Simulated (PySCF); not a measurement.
CHCl$_{3}$, triplet, at the geometry of the source list (a higher spin typed on purpose: for a closed-shell molecule this is an excited state); HF/STO-3G (PySCF).

Input for PySCF:
```python
from pyscf import gto, scf

mol = gto.M(
    atom='''
Cl   -0.800000    1.481100   -0.435100
C     0.002900    0.001100    0.115800
Cl   -0.902500   -1.429700   -0.405600
Cl    1.668900   -0.063700   -0.483400
H     0.030600    0.011200    1.208400
''',
    basis='sto-3g',
    charge=0,
    spin=2,
    verbose=4,
)

mf = scf.UHF(mol)
mf.DIIS = scf.ADIIS
mf.kernel()
```

Write the output that PySCF gives for this input, abridged.


```
PySCF version 2.14.0

[INPUT] verbose = 4
[INPUT] num. atoms = 5
[INPUT] num. electrons = 58
[INPUT] charge = 0
[INPUT] spin (= nelec alpha-beta = 2S) = 2
[INPUT] symmetry False subgroup None
[INPUT] Mole.unit = angstrom
[INPUT] Symbol           X                Y                Z      unit          X                Y                Z       unit  Magmom
[INPUT]  1 Cl    -0.800000000000   1.481100000000  -0.435100000000 AA   -1.511780899652   2.798873363093  -0.822219836798 Bohr   0.0
[INPUT]  2 C      0.002900000000   0.001100000000   0.115800000000 AA    0.005480205761   0.002078698737   0.218830285225 Bohr   0.0
[INPUT]  3 Cl    -0.902500000000  -1.429700000000  -0.405600000000 AA   -1.705477827420  -2.701741440291  -0.766472916124 Bohr   0.0
[INPUT]  4 Cl     1.668900000000  -0.063700000000  -0.483400000000 AA    3.153763929287  -0.120375554135  -0.913493608615 Bohr   0.0
[INPUT]  5 H      0.030600000000   0.011200000000   1.208400000000 AA    0.057825619412   0.021164932595   2.283545048924 Bohr   0.0

nuclear repulsion = 263.271923455643
number of shells = 19
number of NR pGTOs = 99
number of NR cGTOs = 33
basis = sto-3g
ecp = {}

******** <class 'pyscf.scf.uhf.UHF'> ********
method = UHF
initial guess = minao
damping factor = 0
level_shift factor = 0
DIIS = <class 'pyscf.scf.diis.ADIIS'>
diis_start_cycle = 1
diis_space = 8
diis_damp = 0
SCF conv_tol = 1e-09
SCF conv_tol_grad = None
SCF max_cycles = 50
direct_scf = True
direct_scf_tol = 1e-13
number electrons alpha = 30  beta = 28
Set gradient conv threshold to 3.16228e-05
init E= -1401.16709214495

cycle= 1 E= -1401.23113449068  delta_E= -0.064  |g|= 0.332  |ddm|=  2.9

cycle= 2 E= -1401.32773004527  delta_E= -0.0966  |g|= 0.157  |ddm|= 0.782

cycle= 3 E= -1401.34474153293  delta_E= -0.017  |g|= 0.0584  |ddm|= 0.323

cycle= 4 E= -1401.34800342045  delta_E= -0.00326  |g|= 0.0265  |ddm|= 0.149

cycle= 5 E= -1401.348745637  delta_E= -0.000742  |g|= 0.0112  |ddm|= 0.0691

cycle= 6 E= -1401.34894822754  delta_E= -0.000203  |g|= 0.00613  |ddm|= 0.0374

cycle= 7 E= -1401.34901292485  delta_E= -6.47e-05  |g|= 0.00327  |ddm|= 0.0201

cycle= 8 E= -1401.3490356414  delta_E= -2.27e-05  |g|= 0.002  |ddm|= 0.0117

cycle= 9 E= -1401.3490441076  delta_E= -8.47e-06  |g|= 0.0012  |ddm|= 0.00675

cycle= 10 E= -1401.34904742566  delta_E= -3.32e-06  |g|= 0.00077  |ddm|= 0.00406

cycle= 11 E= -1401.34904883889  delta_E= -1.41e-06  |g|= 0.000507  |ddm|= 0.00257

cycle= 12 E= -1401.34904957586  delta_E= -7.37e-07  |g|= 0.000382  |ddm|= 0.00192

cycle= 13 E= -1401.34905014741  delta_E= -5.72e-07  |g|= 0.000354  |ddm|= 0.00184

cycle= 14 E= -1401.34905081865  delta_E= -6.71e-07  |g|= 0.000397  |ddm|= 0.00213

cycle= 15 E= -1401.34905179938  delta_E= -9.81e-07  |g|= 0.000486  |ddm|= 0.00265

cycle= 16 E= -1401.34905334096  delta_E= -1.54e-06  |g|= 0.000612  |ddm|= 0.00334

cycle= 17 E= -1401.34905581231  delta_E= -2.47e-06  |g|= 0.000775  |ddm|= 0.00424

cycle= 18 E= -1401.34905979017  delta_E= -3.98e-06  |g|= 0.000983  |ddm|= 0.00539

cycle= 19 E= -1401.34906618898  delta_E= -6.4e-06  |g|= 0.00125  |ddm|= 0.00684

cycle= 20 E= -1401.34907645777  delta_E= -1.03e-05  |g|= 0.00158  |ddm|= 0.00866

cycle= 21 E= -1401.34909287956  delta_E= -1.64e-05  |g|= 0.00199  |ddm|= 0.011

cycle= 22 E= -1401.34911901923  delta_E= -2.61e-05  |g|= 0.00251  |ddm|= 0.0138

cycle= 23 E= -1401.34916037536  delta_E= -4.14e-05  |g|= 0.00315  |ddm|= 0.0174

cycle= 24 E= -1401.34922528946  delta_E= -6.49e-05  |g|= 0.00394  |ddm|= 0.0218

cycle= 25 E= -1401.34932613349  delta_E= -0.000101  |g|= 0.00489  |ddm|= 0.0272

cycle= 26 E= -1401.34948069594  delta_E= -0.000155  |g|= 0.00603  |ddm|= 0.0338

cycle= 27 E= -1401.34971346462  delta_E= -0.000233  |g|= 0.00736  |ddm|= 0.0415

cycle= 28 E= -1401.35005611171  delta_E= -0.000343  |g|= 0.00888  |ddm|= 0.0505

cycle= 29 E= -1401.35054597024  delta_E= -0.00049  |g|= 0.0105  |ddm|= 0.0606

cycle= 30 E= -1401.35122098597  delta_E= -0.000675  |g|= 0.0122  |ddm|= 0.0714

cycle= 31 E= -1401.352110381  delta_E= -0.000889  |g|= 0.0139  |ddm|= 0.0823

cycle= 32 E= -1401.35322323426  delta_E= -0.00111  |g|= 0.0154  |ddm|= 0.0925

cycle= 33 E= -1401.35454246599  delta_E= -0.00132  |g|= 0.0166  |ddm|= 0.101

cycle= 34 E= -1401.35603623877  delta_E= -0.00149  |g|= 0.0176  |ddm|= 0.108

cycle= 35 E= -1401.35769723668  delta_E= -0.00166  |g|= 0.0188  |ddm|= 0.114
cycle= 36 E= -1401.35961170126  delta_E= -0.00191  |g|= 0.0207  |ddm|= 0.122
cycle= 37 E= -1401.36204945493  delta_E= -0.00244  |g|= 0.0241  |ddm|= 0.135
cycle= 38 E= -1401.36554283526  delta_E= -0.00349  |g|= 0.0295  |ddm|= 0.159
cycle= 39 E= -1401.3708347048  delta_E= -0.00529  |g|= 0.0362  |ddm|= 0.194
cycle= 40 E= -1401.37842851234  delta_E= -0.00759  |g|= 0.042  |ddm|= 0.232
cycle= 41 E= -1401.38771787712  delta_E= -0.00929  |g|= 0.0443  |ddm|= 0.259
cycle= 42 E= -1401.39680072816  delta_E= -0.00908  |g|= 0.0418  |ddm|= 0.26
cycle= 43 E= -1401.40392236827  delta_E= -0.00712  |g|= 0.0361  |ddm|= 0.233
cycle= 44 E= -1401.40870304753  delta_E= -0.00478  |g|= 0.0298  |ddm|= 0.194
cycle= 45 E= -1401.41168952516  delta_E= -0.00299  |g|= 0.024  |ddm|= 0.154
cycle= 46 E= -1401.41352915679  delta_E= -0.00184  |g|= 0.0193  |ddm|= 0.121
cycle= 47 E= -1401.41467329985  delta_E= -0.00114  |g|= 0.0155  |ddm|= 0.0949
cycle= 48 E= -1401.41539427348  delta_E= -0.000721  |g|= 0.0125  |ddm|= 0.0746
cycle= 49 E= -1401.41585315597  delta_E= -0.000459  |g|= 0.01  |ddm|= 0.0587
cycle= 50 E= -1401.41614714624  delta_E= -0.000294  |g|= 0.00807  |ddm|= 0.0464
SCF not converged.
SCF energy = -1401.41614714624 after 50 cycles  <S^2> = 2.0031374  2S+1 = 3.0020909
```

Convergence was not reached.
